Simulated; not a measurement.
**SiH₂O₂: a reaction over two bond lengths**

Method: RKS r2SCAN-D4/def2-SVP; program: unnamed code.

**1. Reference: SiH₂O₂ by itself**

input.yaml

```yaml
crystal:
  periodic: [false, false, false]
  atoms:
    - { symbol: H, position_ang: [-0.39446, -0.466967, -0.788892] }
    - { symbol: O, position_ang: [-0.195489, -1.536993, -0.441514] }
    - { symbol: Si, position_ang: [0.417284, -0.615893, 0.795383] }
    - { symbol: O, position_ang: [0.004821, 0.871764, 0.020783] }
    - { symbol: H, position_ang: [0.167944, 1.748189, 0.41424] }
basis:
  gaussian: { orbitals: def2-SVP }
hamiltonian:
  xc: r2scan
  dispersion: d4
output:
  forces: true
relax:
  f_tol: 0.02
  max_steps: 120
  constraints: [{ distance: [0, 2] }, { distance: [0, 1] }]
  escape_saddle: false
```

Started as:

```bash
$ dft run input.yaml --threads 1 --pin off --max-ram 2560MiB --backend cpu --events-out ev --progress --plain --runs-dir out
```

Q: Estimate wall time and peak memory on 1 thread of Arm Neoverse V2, shared host.

About 8.9 s, with a peak of 0.12 GiB.
